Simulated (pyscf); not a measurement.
`[SiH3][SiH2][Cl]` → `[SiH4]` + `[SiH][Cl]` [singlet], a 1,1-elimination (singlet surface; Si–Si, H–Si broken, H–Si formed). Single points on ωB97X-D3(BJ)/def2-SVP structures (PySCF, gas phase). Correlated levels are frozen-core, on RHF or UHF. ΔMP2 is the change of the MP2 total energy from the triple- to the quadruple-zeta basis. Energies in kcal/mol from the reactant's lowest minimum found.

AM1 to PM7: differences of heats of formation from MOPAC. 

Problem. Quick PM7 single points give ΔE‡ = 64.4 kcal/mol and ΔE = +67.4 kcal/mol. What does CCSD(T)/def2-TZVPP + ΔMP2(QZVPP) give, and how far is the quick result from it?

Solution. CCSD(T)/def2-TZVPP + ΔMP2(QZVPP) gives ΔE‡ = 47.1 kcal/mol and ΔE = +45.5 kcal/mol. PM7 lies 17.3 kcal/mol over it in the barrier and 22.0 kcal/mol over it in the reaction energy, so on this step it does not hold to within 3.0 kcal/mol. At PM7 this geometry lies under one side, so its ΔE‡ may be no barrier of that level. CCSD(T)/def2-TZVPP + ΔMP2(QZVPP) has limits of its own. On the product side the descent ends in a complex, 7.4 kcal/mol under the separated species and 4.2 kcal/mol under the saddle at ωB97X-D3(BJ)/def2-TZVP. At ωB97X-D3(BJ) the barrier from the zero used here is 49.2 kcal/mol. One saddle was located; it need not be the lowest between these sides. The CCSD(T) − MP2 part came from the unnamed code, without density fitting, on the same reference.
